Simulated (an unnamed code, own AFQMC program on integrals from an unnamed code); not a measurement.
Breaking Al3–O4 in C₂H₆AlBrO, singlet

```yaml
atoms:
  - { symbol: C, position_ang: [-0.8915, -0.1398, -1.4410] }
  - { symbol: C, position_ang: [-0.2779, -0.7212, -0.1686] }
  - { symbol: Al, position_ang: [0.7200, 0.4909, 0.9807] }
  - { symbol: O, position_ang: [1.4112, -0.0987, 2.4158] }
  - { symbol: Br, position_ang: [0.9954, 2.6853, 0.4673] }
  - { symbol: H, position_ang: [-0.1268, 0.2921, -2.1056] }
  - { symbol: H, position_ang: [-1.4326, -0.9053, -2.0207] }
  - { symbol: H, position_ang: [-1.6072, 0.6677, -1.2201] }
  - { symbol: H, position_ang: [0.4094, -1.5540, -0.4078] }
  - { symbol: H, position_ang: [-1.0553, -1.1810, 0.4694] }
  - { symbol: H, position_ang: [1.9205, 0.4071, 3.0512] }
```

Products: C$_{2}$H$_{5}$AlBr (doublet; CH3–CH2–Al–Br) and HO (doublet), each relaxed with PBE0/def2-SVP like the molecule; electronic energies without zero-point terms. Determinants: RHF, UHF and UHF in that order.

Basis def2-SVP. Only valence electrons are correlated. AFQMC by an in-house program on the Cholesky factors that the unnamed code writes for its CCSD(T) run. The CISD trial takes its coefficients from CCSD amplitudes. Released means that phaseless walkers are propagated on without the constraint, phases kept. Error bars are statistical, one sigma. No spin–orbit coupling. The errors of all members are added in quadrature.

No full CI on the walks' own integrals is used here. The released AFQMC energy serves as the reference, which it does only where one determinant dominates, the energy is flat over the last release times and near the phaseless one (40 meV or 2 meV an electron, half that with transition metals). On small molecules, where full CI could be run and the noise was under 10 meV, such values lay within 10 meV of it in 19 cases of 20, a flattering rate, since the rule was set on those same cases; what remains of the bias isn't in the error bar. Each member takes its own surest rung, up to full CI.

The best estimate is CCSD(T) at the basis-set limit (CBS: def2-TZVPP and def2-QZVPP, with their diffuse functions for anions and beside diffuse sets, CCSD(T) itself extrapolated) plus the step from CCSD(T) to AFQMC with the constraint released in def2-SVP. Rows without CBS are in def2-SVP, the functionals in def2-TZVP; B2PLYP and the wave-function rows carry a basis error of their own. Core correlation and relativity beyond core potentials are missing, and ± holds the sampling alone.

Cautions: inner d shell frozen; no relativity below Rb; no spin-orbit coupling; C₂H₆AlBrO (singlet): the released value is read at 0.90 1/Eh with a noise of 13 meV, more than in the cases checked (meV from the phaseless value at times in 1/Eh: -2 ± 9 at 0.21, -8 ± 10 at 0.42, -12 ± 13 at 0.63, 15 ± 13 at 0.90); C₂H₅AlBr (doublet): the released value is read at 0.90 1/Eh (meV from the phaseless value at times in 1/Eh: 2 ± 7 at 0.21, -3 ± 8 at 0.42, -15 ± 8 at 0.63, -4 ± 9 at 0.90); HO (doublet): full CI with its own frozen core.

```csv
level,bond energy (eV)
r2SCAN,5.496
wB97M-V,5.756
HF,4.246
```

Q: From these cheaper values, estimate the bond energy at the level of the best estimate.

A: 5.795 ± 0.016 eV (best estimate, highest rung released AFQMC).

```csv
level,bond energy (eV),error against the best estimate (eV)
MP2,5.737,-0.058 ± 0.016
CCSD,5.393,-0.402 ± 0.016
CCSD(T),5.439,-0.356 ± 0.016
ph-AFQMC/CISD,5.465 ± 0.010,-0.330 ± 0.019
released AFQMC,5.443 ± 0.016,-0.352
HF/CBS,4.257,-1.539 ± 0.016
MP2/CBS,6.116,0.320 ± 0.016
CCSD(T)/CBS,5.791,-0.004 ± 0.016
PBE,5.508,-0.288 ± 0.016
PBE0,5.430,-0.365 ± 0.016
B3LYP,5.455,-0.340 ± 0.016
B2PLYP,5.620,-0.175 ± 0.016
```

Correlation beyond CCSD(T) changes it by less than twice the noise. Going to the basis-set limit adds 0.352 eV at CCSD(T). The perturbative (T) step is worth +0.046 eV.

Best estimates are given only where the step beyond CCSD(T) is under 0.3 eV and no member's determinant is very poor (T1 over 0.05, or 0.07 for open shells, ⟨S²⟩ too high by 0.3, two states mixed), so the hardest cases are missing from such tables.

The functionals ran in a triple-zeta set and keep a basis error of their own, a few kJ/mol for each bond in atomization energies and more for double hybrids, so close places among them and the extrapolated levels can swap.

Each member of a difference takes its own highest rung, so a best estimate needn't equal the limit plus the step of one row. Released energies are given only where the last usable release times agree within the noise; a slower fall can still hide under it.

Time and hardware: 16 timed runs behind this (inputs of 9 to 11 atoms), on 1 to 2 threads of AMD EPYC 7R13 (Zen 3), plus one NVIDIA H100 GPU for 4 of the runs. Of these: PBE/def2-SVP in the unnamed code (2 runs), 3.6 to 6 s each on one thread; B3LYP/def2-SVP in the unnamed code (2 runs), 5 to 7.5 s each on one thread; B2PLYP/def2-SVP in the unnamed code (2 runs), 6.5 to 9 s each on one thread; CCSD(T)/def2-SVP in the unnamed code (2 runs), 6 to 12 s each on one NVIDIA H100 GPU, with one thread; wB97M-V/def2-SVP in the unnamed code (2 runs), 21 to 25 s each on one thread. Each time covers all that its run computed. The hosts and some GPUs were shared with other jobs. The unnamed code was a development build.
